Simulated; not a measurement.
## Energy of Sb in a hypothetical omega-type structure (three-atom hexagonal cell, space group No. 191) less that of rhombohedral A7 Sb, by level of theory

No measured value is used here.

| level (code) | value (meV/atom) |
|---|---|
| PBE | ? |
| PBEsol | 192 |
| PBE-D3(BJ) | 184 |

What belongs in the gaps?


- PBE, value (meV/atom): 246

Each level is taken at its own relaxed cell. The program's density-functional and Hartree–Fock values are scalar-relativistic unless marked +SOC, with PAW data made under PBE.
